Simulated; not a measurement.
C$_{4}$H$_{7}$NO, SMILES `CN(C)C#CO` from Hartree–Fock to CCSD(T)

```csv
atom,x (Å),y (Å),z (Å)
C1,0.292,-1.427,-0.765
N2,-0.375,-0.252,-0.242
C3,-1.333,-0.522,0.812
C4,0.386,0.845,-0.088
C5,1.038,1.850,0.007
O6,1.807,2.895,0.199
H7,-0.458,-2.149,-1.097
H8,0.936,-1.913,-0.017
H9,0.906,-1.143,-1.620
H10,-1.861,0.398,1.064
H11,-0.856,-0.913,1.723
H12,-2.060,-1.257,0.458
H13,1.579,3.588,-0.432
```

The species carries charge 0 and has multiplicity 1. The geometry is a stationary point of PBE0-D4/def2-TZVP. It is one conformer, not always the lowest. Frozen core, restricted reference. CBS rows extrapolate triple and quadruple zeta; past MP2 they add the triple-zeta difference.

```
     basis     HF (Eh)  MP2 corr.
def2-TZVPP  -284.86368   -1.09243
def2-QZVPP  -284.87660   -1.16776
```

Task: Estimate the CCSD correlation energy and the (T) correction in each basis where they were run (hartree).

Result: 
```
     basis  CCSD corr.       (T)
def2-TZVPP    -1.12471  -0.04910
 CBS(def2)    -1.25584     as TZ
```

Wall times of runs on this molecule (13 atoms): PBE0-D4/def2-TZVPP single point, 3.4 s; MP2/def2-QZVPP single point, 29 s; PBE0-D4/def2-TZVP relaxation, 31 s; CCSD(T)/def2-TZVPP single point, 3.1 min. They ran on 4 threads of Intel Xeon Platinum 8488C. The hosts were shared, so the times are rough. The program was a development build.
